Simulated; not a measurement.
Two structures of C₂H₅Cl₂ (charge -1), closed shell, reached by relaxing down either side of one saddle point (PBE0-D4/def2-TZVPD). Energies are electronic, without zero-point energy. Computed with an electronic-structure code (basis: def2-TZVPPD and def2-QZVPPD); correlated methods freeze the cores. Extrapolation: Hartree–Fock as exp(−7.88 √X), correlation as X^−2.97. First:

```
9
angstrom
Cl -1.3912 -1.8451 -0.6355
C -0.1532 -0.7106 0.0703
C -0.3220 0.6848 -0.4560
H -0.2001 0.7185 -1.5415
Cl 2.3628 0.6607 1.7689
H 0.8202 -1.1252 -0.1759
H -0.2718 -0.7576 1.1491
H 0.4599 1.2845 0.0224
H -1.3046 1.0901 -0.2018
```

Second:

```
9
angstrom
Cl -0.8443 0.2069 -3.0182
C 0.1913 -0.3982 0.5468
C 0.5539 -1.1057 1.6071
H -0.7446 1.5015 -2.1522
Cl -0.6398 2.7889 -1.2697
H -0.0219 -0.8533 -0.4154
H 0.0842 0.6820 0.5714
H 0.6569 -2.1866 1.5662
H 0.7642 -0.6355 2.5639
```

Which bonds change from the first to the second?

[C₂H₅Cl ([CH3][CH2][Cl]) + Cl]⁻ → [HCl₂ ([Cl][H][Cl]) + C₂H₄ ([CH2][CH2])]⁻; bonds formed: Cl1–H4, H4–Cl5; bonds broken: Cl1–C2, C3–H4.

Give the saddle point's structure and its height above each. (To be estimated.)

The calculation gives: 174.7 kJ/mol above the first and 149.3 kJ/mol above the second (CCSD(T) at an estimated basis limit (MP2 extrapolated from triple and quadruple zeta, plus CCSD(T) − MP2 in triple zeta)).
```
9
angstrom
Cl -1.4449 -0.2893 -2.0705
C -0.4223 -0.9401 -0.0000
C 0.3975 -0.0419 0.6555
H 0.5308 1.2301 -0.0343
Cl 0.9017 2.6385 -0.4466
H -0.0053 -1.7378 -0.5972
H -1.4440 -1.0915 0.3165
H 1.4706 -0.2107 0.6263
H 0.0159 0.4428 1.5501
```

No T1 diagnostic of these runs exceeds 0.016.

Labels in which every atom is bracketed show which atoms are joined, not bond orders.

For scale, one of the runs: CCSD(T)/def2-TZVPPD, 261 basis functions (an equivalent command: `dft run in.yaml --threads 4`). Time: 120 s of wall clock on 4 CPU threads; the host was shared. Peak host memory: 6 GiB.
